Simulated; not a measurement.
Saddle point of CH2ClF2 (charge -1), singlet ([CH₂F₂ ([F][CH2][F]) + Cl]⁻ → [CH₂ClF ([F][CH2][Cl]) + F]⁻; bonds formed: C2–Cl4; bonds broken: F1–C2), PBE0-D4/def2-TZVPD structure:

```csv
atom,x (Å),y (Å),z (Å)
F1,-0.3899,-1.9606,0.1134
C2,0.0074,0.0823,-0.0260
F3,-0.4842,0.1799,-1.2487
Cl4,0.6005,2.0488,0.3410
H5,0.9799,-0.3641,0.0547
H6,-0.7138,0.0138,0.7657
```

Energies are electronic, without zero-point energy. Barriers and step energies count from the start structure reached by relaxing down the imaginary mode; all methods use the PBE0-D4 structures, on which another method's saddle can fall below an end. Program: an electronic-structure code. Basis: def2-TZVPPD, with def2-QZVPPD for the basis limit. Cores are frozen in the correlated methods. B3LYP uses VWN-RPA correlation. Extrapolation: Hartree–Fock as exp(−7.88 √X), correlation as X^−2.97.

| method | barrier (kJ/mol) | step energy (kJ/mol) |
| --- | --- | --- |
| SPW92 | ? | 97.3 |
| PBE-D4 | 118.6 | 98.3 |
| BLYP-D4 | 114.1 | 100.1 |
| r2SCAN-D4 | 132.8 | 118.2 |
| B97M-V | 146.2 | 129.4 |
| PBE0-D4 | 149.7 | 119.4 |
| B3LYP-D4 | 140.4 | 117.3 |
| r2SCAN0-D4 | 156.5 | 131.6 |
| BHLYP-D4 | 170.0 | 139.9 |
| CAM-B3LYP-D4 | ? | 122.6 |
| wB97X-V | 158.8 | 123.4 |
| wB97M-V | 154.7 | 124.2 |
| B2PLYP | 147.3 | 119.6 |
| PBE-QIDH | 163.9 | 127.7 |
| RPA on PBE | ? | 116.6 |
| HF | 211.8 | 182.4 |
| MP2 | 156.0 | 116.4 |
| CCSD | 171.5 | 132.9 |
| CCSD(T) | 158.5 | 123.4 |

**Question.** Fill in the withheld barriers. (An estimate is asked for; the value comes from the calculation.)

**Answer.** The calculation gives: RPA on PBE 148.2; SPW92 119.8; CAM-B3LYP-D4 154.3 kJ/mol. Each is the energy of the saddle less that of the start structure, by the same method.

For comparison, the barrier by CCSD(T) at an estimated basis limit (MP2 extrapolated from triple and quadruple zeta, plus CCSD(T) − MP2 in triple zeta) is 158.8 kJ/mol.

The T1 diagnostic stays at or below 0.018.

Labels in which every atom is bracketed show which atoms are joined, not bond orders.

For scale, one of the runs: CCSD(T)/def2-TZVPPD, 202 basis functions, launched by `dft run in.yaml --threads 4 --pin off --events-out ev --progress --plain --max-ram 9574MiB`. Hardware: 4 CPU threads of an Arm Neoverse V1, shared host. Wall time 66 s; peak host memory 2.7 GiB.
